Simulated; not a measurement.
**Cubic Cu3N**

Method: r²SCAN+rVV10 (plane waves, PAW).

Numerical settings: plane-wave cutoff 560 eV, 10×10×10 k mesh, Fermi–Dirac smearing 0.01 eV, no spin polarisation, scalar-relativistic PAW data made under PBE.

Cell (relaxed at this level):

```yaml
crystal:
  lattice:
    - [3.77294, 0.00000, 0.00000]
    - [0.00000, 3.77294, 0.00000]
    - [0.00000, 0.00000, 3.77294]
  atoms:
    - { symbol: Cu, position: [0.50000, 0.00000, 0.00000] }
    - { symbol: Cu, position: [0.00000, 0.50000, 0.00000] }
    - { symbol: Cu, position: [0.00000, 0.00000, 0.50000] }
    - { symbol: N, position: [0.00000, 0.00000, 0.00000] }
```

- band gap = 0.16 eV (on the SCF k mesh)
- direct gap at Γ = 3.15 eV

The result took roughly 70 core-seconds.

The program is a code for electronic structure.
